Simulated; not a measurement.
**BH (singlet): trial inputs and their diagnosis at distance B1–H2 = 1.016 Å**

3 inputs are run for BH (singlet) as typed; the log has to tell whether the result can be used and what must change.

Method: the settings change from run to run; program: unnamed code, Gaussian basis.

14 further runs of the same task are left out: 9 that didn't finish, 5 set aside as unsound or not needed.

### Step 1. The system

The geometry derives from a PBE0/def2-TZVP stationary point (not a proven minimum). One bond is set to the value named and the two fragments are kept rigid.

2 atoms, charge 0, spin multiplicity 1.

Atoms are counted from 1 here; the program's logs count them from 0.

Bond lengths: B1–H2 1.016 Å.

### Step 2. Attempt 1

Contents of in.yaml:

```yaml
crystal:
  periodic: [false, false, false]
  atoms:
    - {symbol: B, position_ang: [0.000000, 0.000000, 0.000000]}
    - {symbol: H, position_ang: [0.000000, 0.000000, 1.016000]}
basis:
  gaussian: {orbitals: 6-31G}
correlation: {active_space: {window: {electrons: 2, orbitals: 2}, states: [{multiplicity: 1, weights: [1, 1]}], root: 2}}
scf: {lower_state_search: light}
```

Started as:

```
> dft run in.yaml --threads 1 --pin off --events-out ev --progress --plain --max-ram 2393MiB
```

Standard output:

```text
Error: the active space averages no state 2, counted from zero
```

Run time: 0.03 s. Hardware: 1 thread of Arm Neoverse V2, shared host.

Diagnosis: The run was refused. The root asked for lies beyond the states averaged. Cure: average more states or name a lower root.

### Step 3. Attempt 2

Contents of in.yaml:

```yaml
crystal:
  periodic: [false, false, false]
  atoms:
    - {symbol: B, position_ang: [0.000000, 0.000000, 0.000000]}
    - {symbol: H, position_ang: [0.000000, 0.000000, 1.016000]}
basis:
  gaussian: {orbitals: def2-TZVP}
correlation: {method: fic_mrcisd_q, electrons: all, active_space: {window: {electrons: 2, orbitals: 2}, places: [1, 2]}}
```

Same command.

Standard output:

```text
Error: invalid value for `correlation.active_space`: name one of window, places and ras
```

Wall time 0.03 s (1 thread of Arm Neoverse V2, shared host).

**Diagnosis.** The run was refused. The active space is defined twice. Fix: keep one definition.

### Step 4. Attempt 3

Contents of in.yaml:

```yaml
crystal:
  periodic: [false, false, false]
  atoms:
    - {symbol: B, position_ang: [0.000000, 0.000000, 0.000000]}
    - {symbol: H, position_ang: [0.000000, 0.000000, 1.016000]}
basis:
  gaussian: {orbitals: aug-cc-pVDZ}
correlation: {method: sc_nevpt2, electrons: outside_noble_gas, active_space: {window: {electrons: 2, orbitals: 2}, states: [{multiplicity: 1, weights: [1, 1]}], root: 5}}
```

Same command.

Standard output:

```text
Error: the active space averages no state 5, counted from zero
```

Run time: 0.03 s. Hardware: 1 thread of Arm Neoverse V2, shared host.

What is wrong: The run was refused. The root asked for lies beyond the states averaged. Fix: average more states or name a lower root.

### Step 5. How the runs ended

| attempt | level | ended | cause | time |
| --- | --- | --- | --- | --- |
| 1 | CASSCF(2,2)/6-31G | refused | the root asked for lies beyond the states averaged | 0.03 s |
| 2 | MRCISD+Q(2,2)/def2-TZVP | refused | the active space is defined twice | 0.03 s |
| 3 | NEVPT2(2,2)/aug-cc-pVDZ | refused | the root asked for lies beyond the states averaged | 0.03 s |

3 refused.
